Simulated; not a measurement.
Input (X2C-CCSD(T)/cc-pVTZ-DK):

Input:
```yaml
crystal:
  periodic: [false, false, false]
  atoms:
    - {symbol: N, position_ang: [-0.05626858, 0.65864215, -0.00484970]}
    - {symbol: N, position_ang: [0.02549416, -0.78015421, -0.08501714]}
    - {symbol: H, position_ang: [0.30108197, 1.08680797, 0.86074606]}
    - {symbol: H, position_ang: [-1.03733086, 0.93250674, -0.12356116]}
    - {symbol: H, position_ang: [-0.50516407, -1.17372953, 0.68773675]}
    - {symbol: H, position_ang: [1.00160868, -1.05003496, 0.00449883]}
    - {symbol: H, position_ang: [0.45522520, 1.05503422, -0.80035260]}
basis:
  gaussian:
    orbitals: cc-pVTZ-DK
total_charge: 1
magnetization: {spin_polarized: false}
correlation: {method: ccsd_t, electrons: outside_noble_gas}
```

Output:

```
Functional definition: HF
integrals: 0.23 GiB planned
742 factors; integrals over basis functions are off by at most 7.9e-4 eV
mean field: 0.27 GiB planned
mean field evaluation 1: about -3033.5828 eV, gradient 4.6e1 eV
mean field evaluation 2: about -3033.5855 eV, gradient 4.6e1 eV
mean field evaluation 4: about -3037.6570 eV, gradient 2.4e0 eV
mean field evaluation 8: about -3037.6789 eV, gradient 8.9e-5 eV
mean field evaluation 16: about -3037.6778 eV, gradient 4.9e-1 eV
mean field -3037.67889034 eV, -111.6326402072 hartree, gradient 1.4e-6 eV, S^2 0.000000; 0 other end points of the search recorded, 0 dependent functions left out
2 core orbitals not correlated
reference -3037.67889034 eV, -111.6326402072 hartree; 7, 7 occupied and 121, 121 virtual orbitals, 742 factors
second order -11.79318369 eV of doubles, -0.00000000 eV of singles
coupled cluster: 0.48 GiB planned
cycle   1  -12.07712176 eV  change   -2.8e-1 eV  update   5.4e-2
cycle   2  -12.34165175 eV  change   -2.6e-1 eV  update   1.6e-2
cycle   3  -12.37577927 eV  change   -3.4e-2 eV  update   5.6e-3
cycle   4  -12.37620060 eV  change   -4.2e-4 eV  update   1.3e-3
cycle   5  -12.37687771 eV  change   -6.8e-4 eV  update   4.7e-4
cycle   6  -12.37695098 eV  change   -7.3e-5 eV  update   1.7e-4
cycle   7  -12.37689979 eV  change    5.1e-5 eV  update   6.9e-5
cycle   8  -12.37689498 eV  change    4.8e-6 eV  update   2.7e-5
cycle   9  -12.37688900 eV  change    6.0e-6 eV  update   7.2e-6
perturbative correction -0.41861052 eV, -0.0153836527 hartree
Total energy: -3050.47438986 eV, -112.1028661414 hartree
Relativity: scalar
```

It need not be the lowest isomer of its formula.
